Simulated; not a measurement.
Band gap of SiC (P6₃mc, No. 186, 12 atoms in the cell) at several levels of theory

No measured value is used here.

| level (code) | value (eV) |
|---|---|
| LDA | 1.98 (indirect) |
| BLYP | 2.34 (indirect) |
| PBE | ___ |
| PBEsol | 1.92 (indirect) |
| r²SCAN | ___ |
| B3LYP (VWN-RPA form) | 3.64 (indirect) |
| Hartree–Fock | 9.40 (indirect) |
| G0W0@PBE | 3.08 (indirect) |

Question: What belongs in the gaps?

Answer: 
- PBE, value (eV): 2.03 (indirect)
- r²SCAN, value (eV): 2.39 (indirect)

Computed values are for a static lattice.  G0W0@PBE: the correction to the complete basis was taken at k points off the band edges. Values are at the measured cell. Cutoffs and k meshes differ between the levels. The program's density-functional and Hartree–Fock values are scalar-relativistic unless marked +SOC, with PAW data made under PBE.
